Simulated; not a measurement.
`COC(C)F` and `CSC(C)F` differ in one element.

PBE0-D4/def2-TZVP geometries, multiplicity 1. Each molecule was computed in one conformer, which needn't be the lowest.

```
                                      property  `COC(C)F`
         HOMO energy (ωB97M-V/def2-TZVPP) / eV     -10.73
             LUMO energy (PBE/def2-TZVPP) / eV       0.69
           HOMO–LUMO gap (PBE/def2-TZVPP) / eV       7.35
size of the dipole moment (PBE/def2-TZVPP) / D       1.43
         HOMO–LUMO gap (B3LYP/def2-TZVPP) / eV       9.21
         LUMO energy (ωB97M-V/def2-TZVPP) / eV       2.98
```

(1) What does the change do to each property? (Estimate.)

Results:

(1) Computed: 
```tsv
property	`CSC(C)F`	shift
HOMO energy (ωB97M-V/def2-TZVPP) / eV	-9.00	1.73
LUMO energy (PBE/def2-TZVPP) / eV	-0.14	-0.83
HOMO–LUMO gap (PBE/def2-TZVPP) / eV	5.36	-1.99
size of the dipole moment (PBE/def2-TZVPP) / D	1.80	0.37
HOMO–LUMO gap (B3LYP/def2-TZVPP) / eV	7.02	-2.19
LUMO energy (ωB97M-V/def2-TZVPP) / eV	2.47	-0.51
```

With PBE0 the HOMO rises by 1.53 eV and the LUMO falls by 0.72 eV, so the gap narrows by about 2.25 eV. PBE moves the HOMO by 1.16 eV and ωB97M-V by 1.73 eV. Dipoles are sizes alone; their direction can turn.

B3LYP here is the variant with VWN-RPA as its local correlation; programs differ in this.

Positive LUMOs are unbound, so they and the gaps depend on the basis.

Wall-clock times of runs on species here (12 atoms): PBE0-D4/def2-TZVPP single point (2 runs), 2.6 to 2.9 s each; B97M-V/def2-TZVPP single point, 10 s; wB97M-V/def2-TZVPP single point (2 runs), 10 to 12 s each; PBE0-D4/def2-TZVP relaxation (2 runs), 18 to 23 s each; PBE0-D4/def2-TZVP vibrational analysis, 2.6 min. They ran on 4 threads of Arm Neoverse V2 (where recorded). Some hosts were shared, so the times are rough. The program was a development build.
